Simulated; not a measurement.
System: rock-salt LiBr. Method: r²SCAN (plane waves, PAW).

Run with plane-wave cutoff 500 eV, 6×8×1 k mesh (along the axes of the cell as run), gaussian smearing 0.02 eV, scalar-relativistic PAW data made under PBE.

Task: What does this level give for the surface energy of the (110) face and ionisation potential of the slab?

Result: 
surface energy of the (110) face: 0.30 J/m²
ionisation potential of the slab: 6.63 eV

The slab of 16 atoms is relaxed and unreconstructed.

Computed values are for the static lattice.

The program is a quantum-chemistry and plane-wave code.
